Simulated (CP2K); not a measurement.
# C2H3F (SMILES C=CF): SCS-MP2/pob-DZVP (ngrids 4)

What is the energy change on altering one bond length of C2H3F at SCS-MP2/pob-DZVP (ngrids 4)? 

Program for the calculation: CP2K 2026.2.

2 further runs of the same task are left out: 2 set aside as unsound or not needed. Runs told in other sessions of the task aren't counted.

### 1 Starting point

C2H3F: 6 atoms, total charge 0, spin state singlet. As SMILES, `C=CF`. Geometry: relaxed at PBE0-D4/def2-TZVP.

Bond lengths: C1–C2 1.316 Å, C2–F3 1.336 Å, C1–H4 1.082 Å, C1–H5 1.081 Å, C2–H6 1.084 Å. Angles: C1–C2–F3 122.3°, C1–C2–H6 125.7°, F3–C2–H6 112.0°, C2–C1–H4 121.6°, C2–C1–H5 119.2°, H4–C1–H5 119.2°.

### 2 The energy at SCS-MP2/pob-DZVP (ngrids 4)

Input file calc.inp:

```
&GLOBAL
   PROJECT calc
   RUN_TYPE ENERGY
   PRINT_LEVEL MEDIUM
&END GLOBAL

&FORCE_EVAL
   METHOD Quickstep
   &DFT
      BASIS_SET_FILE_NAME BASIS_pob
      POTENTIAL_FILE_NAME POTENTIAL
      CHARGE 0
      MULTIPLICITY 1
      &QS
         METHOD GAPW
         EPS_DEFAULT 1.0E-10
      &END QS
      &MGRID
         CUTOFF 320
         REL_CUTOFF 40
         NGRIDS 4
      &END MGRID
      &POISSON
         PERIODIC NONE
         POISSON_SOLVER WAVELET
      &END POISSON
      &SCF
         SCF_GUESS ATOMIC
         EPS_SCF 1.0E-06
         MAX_SCF 100
         ADDED_MOS 5
         &DIAGONALIZATION
            ALGORITHM STANDARD
         &END DIAGONALIZATION
         &MIXING
            METHOD DIRECT_P_MIXING
            ALPHA 0.4
         &END MIXING
      &END SCF
      &XC
         &XC_FUNCTIONAL NONE
         &END XC_FUNCTIONAL
         &HF
            FRACTION 1
            &SCREENING
               EPS_SCHWARZ 1.0E-09
               SCREEN_ON_INITIAL_P F
            &END SCREENING
            &INTERACTION_POTENTIAL
               POTENTIAL_TYPE COULOMB
            &END INTERACTION_POTENTIAL
            &MEMORY
               MAX_MEMORY 1050
            &END MEMORY
         &END HF
         &WF_CORRELATION
            &MP2
               METHOD DIRECT_CANONICAL
            &END MP2
            SCALE_S 1.2
            SCALE_T 0.333333
            MEMORY 900
         &END WF_CORRELATION
      &END XC
      &PRINT
         &MOMENTS
            PERIODIC F
            REFERENCE COM
            MAX_MOMENT 1
         &END MOMENTS
         &MO ON
            ENERGIES T
            OCCUPATION_NUMBERS T
            NDIGITS 6
            &EACH
               QS_SCF 0
            &END EACH
            ADD_LAST NUMERIC
         &END MO
         &HIRSHFELD OFF
         &END HIRSHFELD
      &END PRINT
   &END DFT
   &SUBSYS
      &CELL
         ABC [angstrom] 9.2 9.2 9.2
         PERIODIC NONE
      &END CELL
      &COORD
         C     -0.536200     0.076400    -0.442800
         C      0.490000    -0.016300     0.376600
         F      0.966200    -1.192400     0.795500
         H     -1.043900    -0.803300    -0.816600
         H     -0.880200     1.054100    -0.749700
         H      1.046100     0.817400     0.790700
      &END COORD
      &TOPOLOGY
         &CENTER_COORDINATES
         &END CENTER_COORDINATES
      &END TOPOLOGY
      &KIND C
         BASIS_SET pob-DZVP
         POTENTIAL ALL
      &END KIND
      &KIND F
         BASIS_SET pob-DZVP
         POTENTIAL ALL
      &END KIND
      &KIND H
         BASIS_SET pob-DZVP
         POTENTIAL ALL
      &END KIND
   &END SUBSYS
&END FORCE_EVAL
```

Run with:

```
$ OMP_NUM_THREADS=1 cp2k.psmp -i calc.inp > calc.out 2>&1
```

What it wrote:

```text
CP2K| version string:                                       CP2K version 2026.2
[...]
 GLOBAL| Method name                                                        CP2K
[...]
 GLOBAL| Run type                                                         ENERGY
[...]
 DFT| Spin restricted Kohn-Sham (RKS) calculation                            RKS
 DFT| Multiplicity                                                             1
[...]
 DFT| Charge                                                                   0
[...]
 QS| Method:                                                                GAPW
[...]
 QS| Density cutoff [a.u.]:                                                160.0
[...]
 QS| Relative density cutoff [a.u.]:                                        20.0
[...]
                             - Atoms:                                          6
[...]
                             - Spherical basis functions:                     57
[...]
 Number of electrons:                                                         24
[...]
     1 P_Mix/Diag. 0.40E+00    2.5     0.88274146      -177.3127786114 -1.77E+02
[...]
    15 DIIS/Diag.  0.19E-05    0.7     0.00000063      -176.7229288617 -2.48E-11
  *** SCF run converged in    15 steps ***
[...]
  Overlap energy of the core charge distribution:               0.00000984800032
  Self energy of the core charge distribution:               -167.02030479950878
  Core Hamiltonian energy:                                    -17.78874338621082
  Hartree energy:                                              45.21726284819502
  Exchange-correlation energy:                                  0.00000000000000
  Hartree-Fock Exchange energy:                               -21.44856205589556
[...]
                     Mulliken Population Analysis
 #  Atom  Element  Kind  Atomic population                           Net charge
       1     C        1          6.101721                             -0.101721
       2     C        1          5.807449                              0.192551
       3     F        2          9.297678                             -0.297678
       4     H        3          0.946076                              0.053924
       5     H        3          0.946265                              0.053735
       6     H        3          0.900812                              0.099188
 # Total charge                             24.000000                 -0.000000
[...]
  Dipole moment [Debye]
    X= -0.5916068E+00 Y=  0.1542226E+01 Z= -0.5230486E+00  Total=      1.7326395
[...]
 ENERGY| Total FORCE_EVAL ( QS ) energy [hartree]           -177.165768574391848
[...]
```

It took 14 s on 1 thread of Arm Neoverse N1, shared host; peak memory 0.46 GiB.

### 3 The distorted shape, same level

Input file run.inp:

```
&GLOBAL
  PROJECT_NAME run
  RUN_TYPE ENERGY
  PRINT_LEVEL MEDIUM
&END GLOBAL
&FORCE_EVAL
  METHOD QS
  &DFT
    BASIS_SET_FILE_NAME BASIS_pob
    POTENTIAL_FILE_NAME POTENTIAL
    &QS
      METHOD GAPW
      EPS_DEFAULT 1.0E-10
    &END QS
    &MGRID
      CUTOFF 320
      REL_CUTOFF 40
      NGRIDS 4
    &END MGRID
    # no periodic images
    &POISSON
      PERIODIC NONE
      POISSON_SOLVER WAVELET
    &END POISSON
    &SCF
      SCF_GUESS ATOMIC
      EPS_SCF 1.0E-06
      MAX_SCF 100
      ADDED_MOS 5
      &DIAGONALIZATION
        ALGORITHM STANDARD
      &END DIAGONALIZATION
      &MIXING
        METHOD DIRECT_P_MIXING
        ALPHA 0.4
      &END MIXING
    &END SCF
    # functional
    &XC
      &XC_FUNCTIONAL NONE
      &END XC_FUNCTIONAL
      # exact exchange
      &HF
        FRACTION 1
        &SCREENING
          EPS_SCHWARZ 1.0E-09
        &END SCREENING
        &MEMORY
          MAX_MEMORY 1050
        &END MEMORY
      &END HF
      # correlation from orbitals
      &WF_CORRELATION
        &MP2
          METHOD DIRECT_CANONICAL
        &END MP2
        SCALE_S 1.2
        SCALE_T 0.333333
        MEMORY 900
      &END WF_CORRELATION
    &END XC
    &PRINT
      &MOMENTS
        PERIODIC F
        REFERENCE COM
        MAX_MOMENT 1
      &END MOMENTS
      &MO ON
        ENERGIES T
        OCCUPATION_NUMBERS T
        NDIGITS 6
        &EACH
          QS_SCF 0
        &END EACH
        ADD_LAST NUMERIC
      &END MO
      &HIRSHFELD OFF
      &END HIRSHFELD
    &END PRINT
  &END DFT
  &SUBSYS
    # box in angstrom
    &CELL
      ABC 9.2 9.2 9.2
      PERIODIC NONE
    &END CELL
    &COORD
      C     -0.434637     0.252379    -0.368023
      C      0.591563     0.159679     0.451377
      F      1.067763    -1.016421     0.870277
      H     -1.043900    -0.803300    -0.816600
      H     -0.778637     1.230079    -0.674923
      H      1.147663     0.993379     0.865477
    &END COORD
    &TOPOLOGY
      &CENTER_COORDINATES
      &END CENTER_COORDINATES
    &END TOPOLOGY
    &KIND C
      BASIS_SET pob-DZVP
      POTENTIAL ALL
    &END KIND
    &KIND F
      BASIS_SET pob-DZVP
      POTENTIAL ALL
    &END KIND
    &KIND H
      BASIS_SET pob-DZVP
      POTENTIAL ALL
    &END KIND
  &END SUBSYS
&END FORCE_EVAL
```

Run with:

```
$ OMP_NUM_THREADS=1 cp2k.psmp -i run.inp > run.out 2>&1
```

What it wrote:

```text
CP2K| version string:                                       CP2K version 2026.2
[...]
 GLOBAL| Method name                                                        CP2K
[...]
 GLOBAL| Run type                                                         ENERGY
[...]
 DFT| Spin restricted Kohn-Sham (RKS) calculation                            RKS
 DFT| Multiplicity                                                             1
[...]
 DFT| Charge                                                                   0
[...]
 QS| Method:                                                                GAPW
[...]
 QS| Density cutoff [a.u.]:                                                160.0
[...]
 QS| Relative density cutoff [a.u.]:                                        20.0
[...]
                             - Atoms:                                          6
[...]
                             - Spherical basis functions:                     57
[...]
 Number of electrons:                                                         24
[...]
     1 P_Mix/Diag. 0.40E+00    2.5     0.87035693      -177.1588106116 -1.77E+02
[...]
    15 DIIS/Diag.  0.16E-05    0.7     0.00000063      -176.6986669668 -2.05E-11
  *** SCF run converged in    15 steps ***
[...]
  Overlap energy of the core charge distribution:               0.00000878006503
  Self energy of the core charge distribution:               -167.02030479950878
  Core Hamiltonian energy:                                    -17.97619818531760
  Hartree energy:                                              45.37997064302187
  Exchange-correlation energy:                                  0.00000000000000
  Hartree-Fock Exchange energy:                               -21.37543924691390
[...]
                     Mulliken Population Analysis
 #  Atom  Element  Kind  Atomic population                           Net charge
       1     C        1          6.067924                             -0.067924
       2     C        1          5.780909                              0.219091
       3     F        2          9.297821                             -0.297821
       4     H        3          1.017755                             -0.017755
       5     H        3          0.937338                              0.062662
       6     H        3          0.898253                              0.101747
 # Total charge                             24.000000                  0.000000
[...]
  Dipole moment [Debye]
    X= -0.5748066E+00 Y=  0.1565487E+01 Z= -0.5104705E+00  Total=      1.7440559
[...]
 ENERGY| Total FORCE_EVAL ( QS ) energy [hartree]           -177.145435008123371
[...]
```

It took 14 s on 1 thread of Arm Neoverse N1, shared host; peak memory 0.46 GiB.

### 4 Outcome

At SCS-MP2/pob-DZVP (ngrids 4):

```
                                                                quantity          value
                                               first shape: total energy  -177.16577 Eh
    first shape: dipole moment (of the density that the program reports)         1.73 D
                        first shape: HOMO energy (Hartree–Fock orbitals)      -10.30 eV
                        first shape: LUMO energy (Hartree–Fock orbitals)        4.87 eV
                      first shape: HOMO–LUMO gap (Hartree–Fock orbitals)       15.17 eV
                                         first shape: correlation energy     -442.8 mEh
                                           distorted shape: total energy  -177.14544 Eh
distorted shape: dipole moment (of the density that the program reports)         1.74 D
                    distorted shape: HOMO energy (Hartree–Fock orbitals)      -10.34 eV
                    distorted shape: LUMO energy (Hartree–Fock orbitals)        4.90 eV
                  distorted shape: HOMO–LUMO gap (Hartree–Fock orbitals)       15.23 eV
                                     distorted shape: correlation energy     -446.8 mEh
       energy change with the C1–H4 bond stretched from 1.082 to 1.299 Å       0.553 eV
```

**Reading.** With the C1–H4 bond stretched from 1.082 to 1.299 Å the energy rises by 0.55 eV (53.4 kJ/mol). The first shape isn't relaxed at this level, so the change isn't measured from a minimum.
